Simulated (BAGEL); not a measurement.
# C2H3Cl2N (SMILES [H]/N=C/C(Cl)Cl): B3LYP/6-31G(d) (density fitting with qzvpp-jkfit, spherical functions)

Aim: the energy change on altering one bond length of C2H3Cl2N at B3LYP/6-31G* (density fitting with qzvpp-jkfit, spherical functions), from 2 runs. 

Program for the calculation: BAGEL 1.2.2.

2 further runs of the same task are left out: 2 that didn't finish.

## (1) The molecule

The species is C2H3Cl2N (8 atoms), meant as a singlet with charge 0. As SMILES, `[H]/N=C/C(Cl)Cl`. The coordinates come from a GFN2-xTB relaxation. This is one conformer, not always the lowest.

Bond lengths: N1–C2 1.251 Å, C2–C3 1.493 Å, C3–Cl4 1.778 Å, C3–Cl5 1.779 Å, N1–H6 1.017 Å, C2–H7 1.095 Å, C3–H8 1.091 Å. Angles: N1–C2–C3 118.5°, C2–C3–Cl4 109.0°, C2–C3–Cl5 108.9°, Cl4–C3–Cl5 110.0°, N1–C2–H7 127.0°, C3–C2–H7 114.5°, C2–N1–H6 116.1°, C2–C3–H8 111.7°, Cl4–C3–H8 108.6°, Cl5–C3–H8 108.6°.

## (2) The energy at B3LYP/6-31G(d) (density fitting with qzvpp-jkfit, spherical functions)

File input.json:

```json
{ "bagel": [

{
  "title": "molecule",
  "basis": "6-31gs.json",
  "df_basis": "qzvpp-jkfit",
  "angstrom": true,
  "geometry": [
    { "atom": "N", "xyz": [    1.087350,   -0.527670,    1.033750 ] },
    { "atom": "C", "xyz": [    0.215170,    0.214410,    0.531000 ] },
    { "atom": "C", "xyz": [   -0.399460,   -0.188000,   -0.769240 ] },
    { "atom": "Cl", "xyz": [   -2.152090,   -0.387770,   -0.544200 ] },
    { "atom": "Cl", "xyz": [   -0.082420,    1.080910,   -1.974590 ] },
    { "atom": "H", "xyz": [    1.482960,   -0.218650,    1.917920 ] },
    { "atom": "H", "xyz": [   -0.165750,    1.155480,    0.941860 ] },
    { "atom": "H", "xyz": [    0.014250,   -1.128710,   -1.136500 ] }
  ]
},
{ "title": "ks", "xc_func": "b3lyp" },
{ "title": "print", "file": "orbitals.molden", "orbitals": true }

]}
```

The basis set 6-31G* is read from a file made from the Basis Set Exchange's data (not shown).

Started as:

```
BAGEL_NUM_THREADS=1 BAGEL input.json > input.out
```

The log of the run:

```text
* using 1 threads per process

  ===============================================================
  ===============================================================

  *** Geometry ***

  { "atom" : "N", "xyz" : [      2.054794,     -0.997152,      1.953504 ] },
  { "atom" : "C", "xyz" : [      0.406612,      0.405176,      1.003445 ] },
  { "atom" : "C", "xyz" : [     -0.754870,     -0.355269,     -1.453653 ] },
  { "atom" : "Cl", "xyz" : [     -4.066861,     -0.732779,     -1.028389 ] },
  { "atom" : "Cl", "xyz" : [     -0.155751,      2.042624,     -3.731434 ] },
  { "atom" : "H", "xyz" : [      2.802388,     -0.413189,      3.624344 ] },
  { "atom" : "H", "xyz" : [     -0.313222,      2.183541,      1.779857 ] },
  { "atom" : "H", "xyz" : [      0.026929,     -2.132953,     -2.147674 ] },

  Number of auxiliary basis functions:      537

  Since a DF basis is specified, we compute 2- and 3-index integrals:
    o Being stored without compression. Storage requirement is 0.030 GB

  Number of basis functions:       84
  Number of electrons      :       56

    * METHOD: MOLECULE                             0.27

  *** Kohn-Sham DFT ***

    * Removing 15982 points whose weight is below 1.00e-10
    * Grid points: 103266

  === Nuclear Repulsion ===
   265.1695482590

       - DIIS with orbital gradients will be used.

  === KS iteration (b3lyp / 6-31gs.json) ===
      0      -1013.91111110          0.15351579           0.33
      1       -933.54796425          0.21275273           0.33
      2       -999.02365017          0.14099825           0.33
      3      -1010.03690976          0.20096552           0.32
      4      -1051.99003767          0.04236891           0.32
      5      -1045.73631719          0.07325532           0.36
      6      -1052.85660172          0.02000841           0.32
      7      -1052.99522406          0.01159411           0.33
      8      -1053.11281008          0.00357373           0.33
      9      -1053.11564188          0.00329588           0.33
     10      -1053.12075003          0.00069086           0.33
     11      -1053.12102998          0.00011074           0.33
     12      -1053.12103919          0.00003867           0.33
     13      -1053.12104086          0.00001144           0.34
     14      -1053.12104099          0.00000289           0.33
     15      -1053.12104099          0.00000208           0.33
     16      -1053.12104099          0.00000072           0.34
     17      -1053.12104099          0.00000012           0.33
     18      -1053.12104099          0.00000004           0.34
     19      -1053.12104099          0.00000001           0.34
     20      -1053.12104099          0.00000000           0.34
    * SCF iteration converged.

    * Permanent dipole moment:
           (   -0.273508,    -0.221106,    -0.619326) a.u.

    * METHOD: KS                                   7.40

    * METHOD: PRINT                                0.01

  ===============================================================
```

Run time: 8.1 s. Hardware: 1 thread of Arm Neoverse V2, shared host; peak memory 0.44 GiB.

## (3) The distorted shape

File input.json:

```json
{ "bagel" : [

{
  "title" : "molecule",
  "basis" : "6-31gs.json",
  "df_basis" : "qzvpp-jkfit",
  "angstrom" : "true",
  "geometry" : [
    { "atom" : "N", "xyz" : [    1.824889,   -0.044789,    2.594001 ] },
    { "atom" : "C", "xyz" : [    0.952709,    0.697291,    2.091251 ] },
    { "atom" : "C", "xyz" : [   -0.399460,   -0.188000,   -0.769240 ] },
    { "atom" : "Cl", "xyz" : [   -2.152090,   -0.387770,   -0.544200 ] },
    { "atom" : "Cl", "xyz" : [   -0.082420,    1.080910,   -1.974590 ] },
    { "atom" : "H", "xyz" : [    2.220499,    0.264231,    3.478171 ] },
    { "atom" : "H", "xyz" : [    0.571789,    1.638361,    2.502111 ] },
    { "atom" : "H", "xyz" : [    0.014250,   -1.128710,   -1.136500 ] }
  ]
},
{ "title" : "ks", "xc_func" : "b3lyp", "charge" : 0 },
{ "title" : "print", "file" : "orbitals.molden", "orbitals" : "true" }

]}
```

The basis set 6-31G* is read from a file made from the Basis Set Exchange's data (not shown).

Started as:

```
BAGEL_NUM_THREADS=1 BAGEL input.json > input.out
```

The log of the run:

```text
* using 1 threads per process

  ===============================================================
  ===============================================================

  *** Geometry ***

  { "atom" : "N", "xyz" : [      3.448540,     -0.084639,      4.901951 ] },
  { "atom" : "C", "xyz" : [      1.800359,      1.317689,      3.951892 ] },
  { "atom" : "C", "xyz" : [     -0.754870,     -0.355269,     -1.453653 ] },
  { "atom" : "Cl", "xyz" : [     -4.066861,     -0.732779,     -1.028389 ] },
  { "atom" : "Cl", "xyz" : [     -0.155751,      2.042624,     -3.731434 ] },
  { "atom" : "H", "xyz" : [      4.196135,      0.499324,      6.572791 ] },
  { "atom" : "H", "xyz" : [      1.080525,      3.096054,      4.728305 ] },
  { "atom" : "H", "xyz" : [      0.026929,     -2.132953,     -2.147674 ] },

  Number of auxiliary basis functions:      537

  Since a DF basis is specified, we compute 2- and 3-index integrals:
    o Being stored without compression. Storage requirement is 0.030 GB

  Number of basis functions:       84
  Number of electrons      :       56

    * METHOD: MOLECULE                             0.26

  *** Kohn-Sham DFT ***

    * Removing 13347 points whose weight is below 1.00e-10
    * Grid points: 105901

  === Nuclear Repulsion ===
   223.7113723207

       - DIIS with orbital gradients will be used.

  === KS iteration (b3lyp / 6-31gs.json) ===
      0       -985.37945100          0.11198839           0.33
      1       -866.73771791          0.15685169           0.34
      2       -879.45980164          0.12085502           0.34
      3      -1015.03148562          0.10962982           0.38
      4      -1039.69441007          0.07745132           0.43
      5      -1041.88161675          0.07627495           0.56
      6      -1041.20991087          0.08236566           0.40
      7      -1032.11312423          0.09601571           0.36
      8       -979.77558988          0.13098084           0.39
      9      -1051.14455003          0.04072331           0.35
     10      -1048.01435176          0.05125128           0.35
     11      -1052.41412808          0.02636405           0.35
     12      -1052.76353506          0.01719566           0.36
     13      -1052.83963556          0.00923708           0.35
     14      -1052.75166764          0.01231695           0.35
     15      -1052.91764664          0.00623823           0.35
     16      -1052.93894114          0.00327828           0.35
     17      -1052.94378602          0.00223321           0.35
     18      -1052.94836992          0.00059441           0.35
     19      -1052.94819504          0.00074030           0.35
     20      -1052.94863171          0.00003498           0.36
     21      -1052.94863189          0.00002328           0.35
     22      -1052.94863252          0.00000723           0.35
     23      -1052.94863241          0.00001165           0.35
     24      -1052.94863256          0.00000079           0.35
     25      -1052.94863256          0.00000034           0.35
     26      -1052.94863256          0.00000006           0.35
     27      -1052.94863256          0.00000002           0.35
     28      -1052.94863256          0.00000002           0.35
     29      -1052.94863256          0.00000001           0.35
     30      -1052.94863256          0.00000003           0.37
     31      -1052.94863256          0.00000000           0.36
    * SCF iteration converged.

    * Permanent dipole moment:
           (   -0.514922,    -0.347229,    -1.096857) a.u.

    * METHOD: KS                                  12.12

    * METHOD: PRINT                                0.01

  ===============================================================
```

Run time: 13 s. Hardware: 1 thread of Arm Neoverse V2, shared host; peak memory 0.45 GiB.

## (4) What came out

Level: B3LYP/6-31G* (density fitting with qzvpp-jkfit, spherical functions).

| quantity | value |
| --- | --- |
| first shape: total energy | -1053.12104 Eh |
| first shape: dipole moment | 1.81 D |
| first shape: HOMO energy | -7.77 eV |
| first shape: LUMO energy | -1.09 eV |
| first shape: HOMO–LUMO gap | 6.68 eV |
| distorted shape: total energy | -1052.94863 Eh |
| distorted shape: dipole moment | 3.20 D |
| distorted shape: HOMO energy | -5.60 eV |
| distorted shape: LUMO energy | -3.77 eV |
| distorted shape: HOMO–LUMO gap | 1.83 eV |
| energy change with the C2–C3 bond stretched from 1.493 to 3.285 Å | 4.691 eV |

One bond (distorted shape) is far stretched, which a spin-restricted single reference describes badly; a broken-symmetry solution may lie lower. With the C2–C3 bond stretched from 1.493 to 3.285 Å the energy rises by 4.69 eV (108 kcal/mol). The first shape isn't relaxed at this level, so the change isn't measured from a minimum. A restricted reference can't describe the breaking bond well at this length.
